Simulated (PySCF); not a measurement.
Lewis adducts of Zr(F)4. Isolated molecules, 0 K electronic values unless said otherwise. One relaxed conformer stands for each flexible species; it need not be the lowest. Strings in code marks are SMILES.

The dipole moment from two functionals at the same geometries (BP86-D3(BJ)/def2-SVP), both in PySCF: PBE-D3(BJ)/def2-TZVP and B3LYP-D3(BJ)/def2-TZVP. B3LYP has the VWN-RPA correlation part, as in Gaussian. 

| species | B3LYP-D3(BJ)/def2-TZVP (D) |
|---|---|
| free Lewis acid ([Zr(F)4]) | 0.02 |
| free base NH3 (`N`) | 1.83 |
| free base H2O (`O`) | 2.12 |
| free base CH3OH (`CO`) | 1.68 |
| free base N(CH3)3 | 0.43 |
| free base pyridine (`c1ccncc1`) | 2.24 |
| adduct with CH3CN | 8.89 |
| free base CH3CN (`CC#N`) | 4.03 |

Problem. What does PBE-D3(BJ)/def2-TZVP give for each?

Solution. 
- free Lewis acid ([Zr(F)4]): 0.02
- free base NH3 (`N`): 1.80
- free base H2O (`O`): 2.07
- free base CH3OH (`CO`): 1.60
- free base N(CH3)3: 0.35
- free base pyridine (`c1ccncc1`): 2.17
- adduct with CH3CN: 8.64
- free base CH3CN (`CC#N`): 3.96
Over these rows, drawn at random from the members with no instability flagged (it was tested for open shells, ions and some series alone), PBE minus B3LYP-D3(BJ): mean -0.08 D, from -0.24 D to 0.00 D.
